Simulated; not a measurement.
`N=C(O)S`, charge 0, multiplicity 1.

Problem. Give a relaxed structure at PBE0-D4/def2-TZVP (the Gaussian-basis code of the program). (An estimate is asked.)

Solution. Computed: 
Z-matrix (Å, degrees):
```
C
O 1 1.340
S 1 1.770 2 107.7
N 1 1.259 2 121.1 3 180.0
H 2 0.968 1 105.9 3 180.0
H 3 1.340 1 95.0 2 180.0
H 4 1.012 1 113.9 2 180.0
```
Point group Cs.

Wall times of runs on this molecule (7 atoms): PBE0-D4/def2-TZVP relaxation, 21 s; PBE0-D4/def2-TZVP vibrational analysis, 88 s. They ran on 2 threads of AMD EPYC 7R43. The hosts were shared, and the program was a development build.
